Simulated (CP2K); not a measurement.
# C3H5Cl (2-chloropropene) at 3 levels

Wanted: a comparison of 3 runs (PBE0/TZV2P-MOLOPT-PBE0-GTH, r2SCAN/TZV2P-MOLOPT-SCAN-GTH, revPBE-D3(BJ)/TZV2P-MOLOPT-PBE-GTH) of C3H5Cl (2-chloropropene). 

Program for the calculation: CP2K 2026.2.

## 1. The system as given

C3H5Cl: 9 atoms, total charge 0, spin state singlet. As SMILES, `C=C(C)Cl`. The coordinates come from a PBE0-D4/def2-TZVP relaxation.

Bond lengths: C1–C2 1.323 Å, C2–C3 1.486 Å, C2–Cl4 1.739 Å, C1–H5 1.081 Å, C1–H6 1.083 Å, C3–H7 1.093 Å, C3–H8 1.093 Å, C3–H9 1.091 Å. Some angles: C1–C2–C3 126.4°, C1–C2–Cl4 119.8°, C3–C2–Cl4 113.8°, C2–C1–H5 122.1°, C2–C1–H6 119.5°, C2–C3–H7 110.6°, C2–C3–H8 110.6°, C2–C3–H9 110.3°, H5–C1–H6 118.4°, H7–C3–H8 107.3°.

## 2. The energy at PBE0/TZV2P-MOLOPT-PBE0-GTH (core potential) (run 1)

gas.inp reads:

```
&GLOBAL
 PROJECT_NAME gas
 RUN_TYPE ENERGY
 PRINT_LEVEL MEDIUM
&END
&FORCE_EVAL
 METHOD Quickstep
 &DFT
  BASIS_SET_FILE_NAME BASIS_MOLOPT_UZH
  BASIS_SET_FILE_NAME BASIS_ADMM_UZH
  POTENTIAL_FILE_NAME POTENTIAL_UZH
  &QS
   METHOD GPW
   EPS_DEFAULT 1.0E-10
  &END
  &MGRID
   CUTOFF 400
   REL_CUTOFF 50
   NGRIDS 4
  &END
  &POISSON
   PERIODIC NONE
   POISSON_SOLVER MULTIPOLE
  &END
  &SCF
   SCF_GUESS ATOMIC
   EPS_SCF 1.0E-06
   MAX_SCF 50
   &OT
    MINIMIZER CG
    PRECONDITIONER FULL_SINGLE_INVERSE
   &END
   &OUTER_SCF
    EPS_SCF 1.0E-06
    MAX_SCF 10
   &END
  &END
  &XC
   &XC_FUNCTIONAL
    &PBE
     SCALE_X 0.75
     SCALE_C 1.0
    &END
   &END
   &HF
    FRACTION 0.25
    &SCREENING
     EPS_SCHWARZ 1.0E-09
    &END
    &MEMORY
     MAX_MEMORY 1050
    &END
   &END
  &END
  &AUXILIARY_DENSITY_MATRIX_METHOD
   ADMM_TYPE ADMMS
   EXCH_CORRECTION_FUNC PBEX
  &END
  &PRINT
   &MOMENTS
    PERIODIC F
    REFERENCE COM
    MAX_MOMENT 1
   &END
   &MO_CUBES
    NLUMO 5
    NHOMO -1
    WRITE_CUBE F
   &END
   &HIRSHFELD OFF
   &END
  &END
 &END
 &SUBSYS
  &CELL
   ABC 8.9 10.4 10.3
   PERIODIC NONE
  &END
  &COORD
   C      4.033255     6.317065     4.809140
   C      4.074035     4.995195     4.855970
   C      4.587705     4.167775     5.978750
   Cl     3.487365     4.062995     3.509780
   H      3.642965     6.849415     3.952610
   H      4.400015     6.892945     5.650340
   H      3.804805     3.507055     6.359410
   H      5.412635     3.534125     5.643490
   H      4.938315     4.806665     6.790220
  &END
  &KIND C
   BASIS_SET ORB TZV2P-MOLOPT-PBE0-GTH-q4
   BASIS_SET AUX_FIT admm-tzp-q4
   POTENTIAL GTH-PBE0-q4
  &END
  &KIND Cl
   BASIS_SET ORB TZV2P-MOLOPT-PBE0-GTH-q7
   BASIS_SET AUX_FIT admm-tzp-q7
   POTENTIAL GTH-PBE0-q7
  &END
  &KIND H
   BASIS_SET ORB TZV2P-MOLOPT-PBE0-GTH-q1
   BASIS_SET AUX_FIT admm-tzp-q1
   POTENTIAL GTH-PBE0-q1
  &END
 &END
&END
```

Run with:

```
$ OMP_NUM_THREADS=1 cp2k.psmp gas.inp > gas.out
```

The program printed:

```text
CP2K| version string:                                       CP2K version 2026.2
[...]
 GLOBAL| Method name                                                        CP2K
[...]
 GLOBAL| Run type                                                         ENERGY
[...]
 DFT| Spin restricted Kohn-Sham (RKS) calculation                            RKS
 DFT| Multiplicity                                                             1
[...]
 DFT| Charge                                                                   0
[...]
 FUNCTIONAL| PBE:
 QS| Method:                                                                 GPW
[...]
 QS| Density cutoff [a.u.]:                                                200.0
[...]
 QS| Relative density cutoff [a.u.]:                                        25.0
[...]
                             - Atoms:                                          9
[...]
                             - Spherical basis functions:                    186
[...]
 Number of electrons:                                                         24
[...]
     1 OT CG       0.80E-01    3.3     0.12295820       -31.9766791077 -3.20E+01
[...]
    28 OT CG       0.76E-01    2.1     0.00000089       -35.0300419539 -2.46E-10
  *** SCF run converged in    28 steps ***
[...]
  Overlap energy of the core charge distribution:               0.00000319074698
  Self energy of the core charge distribution:                -80.31210137550984
  Core Hamiltonian energy:                                     22.64810448396178
  Hartree energy:                                              32.55691057061151
  Exchange-correlation energy:                                 -7.64962487474420
  Hartree-Fock Exchange energy:                                -2.27333394898835
  Total energy:                                               -35.03004195392212
[...]
                     Mulliken Population Analysis
 #  Atom  Element  Kind  Atomic population                           Net charge
       1     C        1          4.110138                             -0.110138
       2     C        1          3.834683                              0.165317
       3     C        1          4.143061                             -0.143061
       4     Cl       2          7.260019                             -0.260019
       5     H        3          0.925354                              0.074646
       6     H        3          0.932912                              0.067088
       7     H        3          0.929100                              0.070900
       8     H        3          0.928406                              0.071594
       9     H        3          0.936327                              0.063673
 # Total charge                             24.000000                  0.000000
[...]
  Dipole moment [Debye]
    X=  0.6410421E+00 Y=  0.4712406E+00 Z=  0.1435773E+01  Total=      1.6414770
[...]
 HOMO - LUMO gap [eV] :    7.318838
 ENERGY| Total FORCE_EVAL ( QS ) energy [hartree]            -35.030041953922122
[...]
```

Wall time 98 s (1 thread of Arm Neoverse V2, shared host); peak memory 0.86 GiB.

## 3. A single-point energy at r2SCAN/TZV2P-MOLOPT-SCAN-GTH (core potential) (run 2)

qs.inp reads:

```
&GLOBAL
  PROJECT_NAME qs
  RUN_TYPE ENERGY
  PRINT_LEVEL MEDIUM
&END

&FORCE_EVAL
  METHOD QS
  &DFT
    BASIS_SET_FILE_NAME BASIS_MOLOPT_UZH
    POTENTIAL_FILE_NAME POTENTIAL_UZH
    &QS
      METHOD GPW
      EPS_DEFAULT 1.0E-10
    &END
    &MGRID
      CUTOFF 550
      REL_CUTOFF 50
      NGRIDS 4
    &END
    &POISSON
      PERIODIC NONE
      POISSON_SOLVER MULTIPOLE
    &END
    &SCF
      SCF_GUESS ATOMIC
      EPS_SCF 1.0E-06
      MAX_SCF 100
      ADDED_MOS 10
      &DIAGONALIZATION
        ALGORITHM STANDARD
      &END
      &MIXING
        METHOD DIRECT_P_MIXING
        ALPHA 0.4
      &END
    &END
    &XC
      &XC_FUNCTIONAL
        &MGGA_X_R2SCAN
        &END
        &MGGA_C_R2SCAN
        &END
      &END
    &END
    &PRINT
      &MOMENTS
        PERIODIC F
        REFERENCE COM
        MAX_MOMENT 1
      &END
      &MO ON
        ENERGIES T
        OCCUPATION_NUMBERS T
        NDIGITS 6
        &EACH
          QS_SCF 0
        &END
        ADD_LAST NUMERIC
      &END
      &HIRSHFELD OFF
      &END
    &END
  &END
  &SUBSYS
    &CELL
      ABC 8.9 10.4 10.3
      PERIODIC NONE
    &END
    &COORD
      C      4.033255     6.317065     4.809140
      C      4.074035     4.995195     4.855970
      C      4.587705     4.167775     5.978750
      Cl     3.487365     4.062995     3.509780
      H      3.642965     6.849415     3.952610
      H      4.400015     6.892945     5.650340
      H      3.804805     3.507055     6.359410
      H      5.412635     3.534125     5.643490
      H      4.938315     4.806665     6.790220
    &END
    &KIND C
      BASIS_SET TZV2P-MOLOPT-SCAN-GTH-q4
      POTENTIAL GTH-SCAN-q4
    &END
    &KIND Cl
      BASIS_SET TZV2P-MOLOPT-SCAN-GTH-q7
      POTENTIAL GTH-SCAN-q7
    &END
    &KIND H
      BASIS_SET TZV2P-MOLOPT-SCAN-GTH-q1
      POTENTIAL GTH-SCAN-q1
    &END
  &END
&END
```

Run with:

```
$ OMP_NUM_THREADS=1 cp2k.psmp qs.inp > qs.out
```

The program printed, cut to the lines that bear on the results:

```text
CP2K| version string:                                       CP2K version 2026.2
[...]
 GLOBAL| Method name                                                        CP2K
[...]
 GLOBAL| Run type                                                         ENERGY
[...]
 DFT| Spin restricted Kohn-Sham (RKS) calculation                            RKS
 DFT| Multiplicity                                                             1
[...]
 DFT| Charge                                                                   0
[...]
 FUNCTIONAL| MGGA_X_R2SCAN:
[...]
 FUNCTIONAL| MGGA_C_R2SCAN:
[...]
 QS| Method:                                                                 GPW
[...]
 QS| Density cutoff [a.u.]:                                                275.0
[...]
 QS| Relative density cutoff [a.u.]:                                        25.0
[...]
                             - Atoms:                                          9
[...]
                             - Spherical basis functions:                    186
[...]
 Number of electrons:                                                         24
[...]
     1 P_Mix/Diag. 0.40E+00    2.3     0.95505085       -34.6208015524 -3.46E+01
[...]
    15 DIIS/Diag.  0.40E-06    2.9     0.00000028       -35.0055276749 -5.71E-12
  *** SCF run converged in    15 steps ***
[...]
  Overlap energy of the core charge distribution:               0.00000221943928
  Self energy of the core charge distribution:                -81.62883269529659
  Core Hamiltonian energy:                                     22.75786284448185
  Hartree energy:                                              33.77738507181429
  Exchange-correlation energy:                                 -9.91194511533937
  Total energy:                                               -35.00552767490055
[...]
                     Mulliken Population Analysis
 #  Atom  Element  Kind  Atomic population                           Net charge
       1     C        1          4.060262                             -0.060262
       2     C        1          3.939830                              0.060170
       3     C        1          3.874696                              0.125304
       4     Cl       2          7.329410                             -0.329410
[...]
  Dipole moment [Debye]
    X=  0.6443633E+00 Y=  0.4402647E+00 Z=  0.1441400E+01  Total=      1.6391068
 ENERGY| Total FORCE_EVAL ( QS ) energy [hartree]            -35.005527674900549
[...]
```

Run time: 45 s. Hardware: 1 thread of Arm Neoverse V2, shared host; peak memory 1.2 GiB.

## 4. The energy at revPBE-D3(BJ)/TZV2P-MOLOPT-PBE-GTH (core potential) (run 3)

qs.inp reads:

```
&GLOBAL
  PROJECT_NAME qs
  RUN_TYPE ENERGY
  PRINT_LEVEL MEDIUM
&END GLOBAL

&FORCE_EVAL
  METHOD QS
  &DFT
    BASIS_SET_FILE_NAME BASIS_MOLOPT_UZH
    POTENTIAL_FILE_NAME POTENTIAL_UZH
    &QS
      METHOD GPW
      EPS_DEFAULT 1.0E-10
    &END QS
    &MGRID
      CUTOFF 400
      REL_CUTOFF 50
      NGRIDS 4
    &END MGRID
    &POISSON
      PERIODIC NONE
      POISSON_SOLVER MULTIPOLE
    &END POISSON
    &SCF
      SCF_GUESS ATOMIC
      EPS_SCF 1.0E-06
      MAX_SCF 40
      &OT
        MINIMIZER DIIS
        PRECONDITIONER FULL_ALL
      &END OT
      &OUTER_SCF
        EPS_SCF 1.0E-06
        MAX_SCF 10
      &END OUTER_SCF
    &END SCF
    &XC
      &XC_FUNCTIONAL
        &PBE
          PARAMETRIZATION REVPBE
        &END PBE
      &END XC_FUNCTIONAL
      &VDW_POTENTIAL
        POTENTIAL_TYPE PAIR_POTENTIAL
        &PAIR_POTENTIAL
          TYPE DFTD3(BJ)
          PARAMETER_FILE_NAME dftd3.dat
          REFERENCE_FUNCTIONAL revPBE
          R_CUTOFF 15
        &END PAIR_POTENTIAL
      &END VDW_POTENTIAL
    &END XC
    &PRINT
      &MOMENTS
        PERIODIC F
        REFERENCE COM
        MAX_MOMENT 1
      &END MOMENTS
      &MO_CUBES
        NLUMO 3
        NHOMO -1
        WRITE_CUBE F
      &END MO_CUBES
      &HIRSHFELD OFF
      &END HIRSHFELD
    &END PRINT
  &END DFT
  &SUBSYS
    &CELL
      ABC 8.9 10.4 10.3
      PERIODIC NONE
    &END CELL
    &COORD
      C     -0.231310     1.302260    -0.474160
      C     -0.190530    -0.019610    -0.427330
      C      0.323140    -0.847030     0.695450
      Cl    -0.777200    -0.951810    -1.773520
      H     -0.621600     1.834610    -1.330690
      H      0.135450     1.878140     0.367040
      H     -0.459760    -1.507750     1.076110
      H      1.148070    -1.480680     0.360190
      H      0.673750    -0.208140     1.506920
    &END COORD
    &TOPOLOGY
      &CENTER_COORDINATES
      &END CENTER_COORDINATES
    &END TOPOLOGY
    &KIND C
      BASIS_SET TZV2P-MOLOPT-PBE-GTH-q4
      POTENTIAL GTH-PBE-q4
    &END KIND
    &KIND Cl
      BASIS_SET TZV2P-MOLOPT-PBE-GTH-q7
      POTENTIAL GTH-PBE-q7
    &END KIND
    &KIND H
      BASIS_SET TZV2P-MOLOPT-PBE-GTH-q1
      POTENTIAL GTH-PBE-q1
    &END KIND
  &END SUBSYS
&END FORCE_EVAL
```

Run with:

```
$ OMP_NUM_THREADS=1 cp2k.psmp qs.inp > qs.out
```

The program printed, cut to the lines that bear on the results:

```text
CP2K| version string:                                       CP2K version 2026.2
[...]
 GLOBAL| Method name                                                        CP2K
[...]
 GLOBAL| Run type                                                         ENERGY
[...]
 DFT| Spin restricted Kohn-Sham (RKS) calculation                            RKS
 DFT| Multiplicity                                                             1
[...]
 DFT| Charge                                                                   0
[...]
 FUNCTIONAL| PBE:
[...]
 QS| Method:                                                                 GPW
[...]
 QS| Density cutoff [a.u.]:                                                200.0
[...]
 QS| Relative density cutoff [a.u.]:                                        25.0
[...]
                             - Atoms:                                          9
[...]
                             - Spherical basis functions:                    186
[...]
 Number of electrons:                                                         24
[...]
     1 OT DIIS     0.15E+00    1.0     0.10660987       -32.6069478144 -3.26E+01
[...]
    37 OT DIIS     0.15E+00    1.0     0.00000076       -35.0748510936 -1.39E-10
  *** SCF run converged in    37 steps ***
[...]
  Overlap energy of the core charge distribution:               0.00000285691065
  Self energy of the core charge distribution:                -80.72834211245873
  Core Hamiltonian energy:                                     22.80054281619149
  Hartree energy:                                              32.85371078263467
  Exchange-correlation energy:                                 -9.98347068692936
  Dispersion energy:                                           -0.01729474992594
  Total energy:                                               -35.07485109357722
[...]
                     Mulliken Population Analysis
 #  Atom  Element  Kind  Atomic population                           Net charge
       1     C        1          4.049638                             -0.049638
       2     C        1          3.574618                              0.425382
       3     C        1          3.928719                              0.071281
[...]
  Dipole moment [Debye]
    X=  0.6255378E+00 Y=  0.4441917E+00 Z=  0.1398630E+01  Total=      1.5952338
[...]
 HOMO - LUMO gap [eV] :    5.166432
 ENERGY| Total FORCE_EVAL ( QS ) energy [hartree]            -35.074851093577216
[...]
```

Run time: 41 s. Hardware: 1 thread of Arm Neoverse V2, shared host; peak memory 0.73 GiB.

## 5. All runs side by side

```
run                                                level  core potential  iteration cap  energy (Eh)  dipole moment (D)  HOMO energy (eV)  LUMO energy (eV)  wall time
  1          PBE0/TZV2P-MOLOPT-PBE0-GTH (core potential)        GTH-PBE0             50   -35.030042               1.64             -7.27              0.05       98 s
  2        r2SCAN/TZV2P-MOLOPT-SCAN-GTH (core potential)        GTH-SCAN            100   -35.005528               1.64             -6.34             -0.77       45 s
  3  revPBE-D3(BJ)/TZV2P-MOLOPT-PBE-GTH (core potential)         GTH-PBE             40   -35.074851               1.60             -6.06             -0.89       41 s
```

## 6. Outcome

| quantity | value |
| --- | --- |
| run 3: total energy | -35.07485 Eh |
| run 3: dipole moment | 1.60 D |
| run 3: HOMO energy | -6.06 eV |
| run 3: LUMO energy | -0.89 eV |
| run 3: HOMO–LUMO gap | 5.17 eV |
| run 3: dispersion energy | -45.41 kJ/mol |

The dipole moment (its size) runs from 1.60 D (revPBE-D3(BJ)/TZV2P-MOLOPT-PBE-GTH) to 1.64 D (PBE0/TZV2P-MOLOPT-PBE0-GTH). The two ends differ in method and basis. The HOMO–LUMO gap runs from 5.17 eV (revPBE-D3(BJ)/TZV2P-MOLOPT-PBE-GTH) to 7.32 eV (PBE0/TZV2P-MOLOPT-PBE0-GTH). Totals of different functionals can't be ranked against each other. All runs together took 3.1 min, the longest 98 s.
